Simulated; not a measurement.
Bond length: B3LYP/6-31G* against CCSD(T) for 6 species with N–H bonds (Å; each level at its own relaxed geometries; where no basis is named, def2-TZVP; correlated levels with the program's default frozen cores; DFT functionals carry a dispersion term only where D3 is named; B3LYP without a tag has the VWN-RPA local term).

```
species                    quantity  B3LYP/6-31G*    MP2  CCSD(T)  B3LYP/6-31G* − CCSD(T)
--------------------  -------------  ------------  -----  -------  ----------------------
[CH2N]+, singlet      mean N–H bond         1.018  1.017    1.017                  +0.001
iminoborane, singlet  mean N–H bond         0.995  0.994    0.994                  +0.001
[BH3N]+, singlet      mean N–H bond         1.025  1.021    1.022                  +0.003
aminoborane, singlet  mean N–H bond         1.011  1.007    1.008                  +0.003
ammonia, singlet      mean N–H bond         1.019  1.013    1.016                  +0.004
ammonium, singlet     mean N–H bond         1.029  1.024    1.026                  +0.004
```

Over these rows B3LYP/6-31G* lies above CCSD(T) in 6 and below it in 0. Mean signed difference +0.002 Å (median +0.003), mean absolute 0.002 Å. Range: +0.001 ([CH2N]+, singlet) to +0.004 (ammonia, singlet); nearest: [CH2N]+, singlet; iminoborane, singlet. Mean absolute difference of the other levels: MP2 0.001. Closest to frozen-core CCSD(T)/def2-TZVP on these rows: MP2 (levels within 20 % of the best count alike); MP2 shares the basis and frozen core of the reference.

CCSD(T) is a level with limits of its own, so these are differences from it and not errors. How the rows were picked: each rests on the lowest structure that CCSD(T) found for a species, here main-group singlets alone whose bonds of this kind lie within 0.06 Å of each other, and only if it has the bonds drawn (isomer and cluster sets apart). 6 such values of this class stand on points that pass the checks (modes over 15 cm⁻¹, clear bonding, no singlet with degenerate open orbitals and, where defined, T1 under 0.022 for singlets or 0.03 for open shells and <S²> within 0.1 of the pure value); d metals and atoms beyond krypton are not taken. For 6 of them B3LYP/6-31G* reaches like points (same bonds, angles within 12°, torsions within 30°, angle sums at three-coordinate atoms within 8°) that pass too. All of them are shown. Differences are taken before rounding.
